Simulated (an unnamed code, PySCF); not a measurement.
Molecule: NH, net charge 0, triplet state. SMILES: [NH]
Coordinates optimised at B3LYP-D3(BJ)/def2-TZVP (unnamed code):
```xyz
2

N      0.0000     0.0000    -0.1302
H      0.0000     0.0000     0.9116
```
Charge 0, spin multiplicity 3.

Property: vertical singlet-triplet gap (E(singlet) - E(triplet); the singlet is one closed-shell determinant, which may describe it poorly; each state is the SCF solution reached for its spin; for the singlet the Hartree-Fock reference is unstable and T1 is 0.008), in kJ/mol. Correlated levels leave the core frozen; radicals and triplets are spin-unrestricted; no spin-orbit term is included. Non-relativistic. CBS marks a two-point X^-3 extrapolation of the correlation energy; Hartree-Fock from the larger set. [CCSD(T)-MP2]/basis is that difference in the basis named.

| level | program | vertical singlet-triplet gap (kJ/mol) |
|---|---|---|
| HF/aug-cc-pVTZ | unnamed code | 278.2 |
| SVWN5/def2-TZVPD | unnamed code | 216.9 |
| PBE/def2-TZVPD | unnamed code | 225.3 |
| r2SCAN/def2-TZVPD | unnamed code | 251.2 |
| B3LYP/def2-TZVPD | unnamed code | 211.1 |
| M06-2X/def2-TZVPD | PySCF | 205.4 |
| wB97M-V/def2-TZVPD | unnamed code | 196.5 |
| B2PLYP/def2-TZVPD | unnamed code | … |
| MP2/aug-cc-pVDZ | unnamed code | … |
| MP2/aug-cc-pVTZ | unnamed code | … |
| MP2/def2-QZVPPD | unnamed code | 218.2 |
| RI-MP2/CBS(def2-TZVPPD,def2-QZVPPD) | unnamed code | 214.6 |
| CCSD/aug-cc-pVTZ | unnamed code | 195.8 |
| CCSD/CBS(aug-cc-pVTZ,aug-cc-pVQZ) | unnamed code | 191.7 |
| CCSD(T)/def2-SVPD | unnamed code | … |
| CCSD(T)/aug-cc-pVTZ | unnamed code | 182.8 |
| CCSD(T)/def2-TZVPPD | unnamed code | 185.3 |
| CCSD(T)/aug-cc-pVQZ | unnamed code | 180.6 |
| CCSD(T)/def2-QZVPPD | unnamed code | 181.8 |
| RI-MP2/CBS(aug-cc-pVTZ,aug-cc-pVQZ)+[CCSD(T)-MP2]/aug-cc-pVQZ | unnamed code | … |
| CCSD(T)/CBS(aug-cc-pVTZ,aug-cc-pVQZ) | unnamed code | 178.9 |

Problem. Some entries are withheld; supply them.

Solution. 
- B2PLYP/def2-TZVPD, vertical singlet-triplet gap (kJ/mol): 213.8
- MP2/aug-cc-pVDZ, vertical singlet-triplet gap (kJ/mol): 231.9
- MP2/aug-cc-pVTZ, vertical singlet-triplet gap (kJ/mol): 220.8
- CCSD(T)/def2-SVPD, vertical singlet-triplet gap (kJ/mol): 194.7
- RI-MP2/CBS(aug-cc-pVTZ,aug-cc-pVQZ)+[CCSD(T)-MP2]/aug-cc-pVQZ, vertical singlet-triplet gap (kJ/mol): 177.6
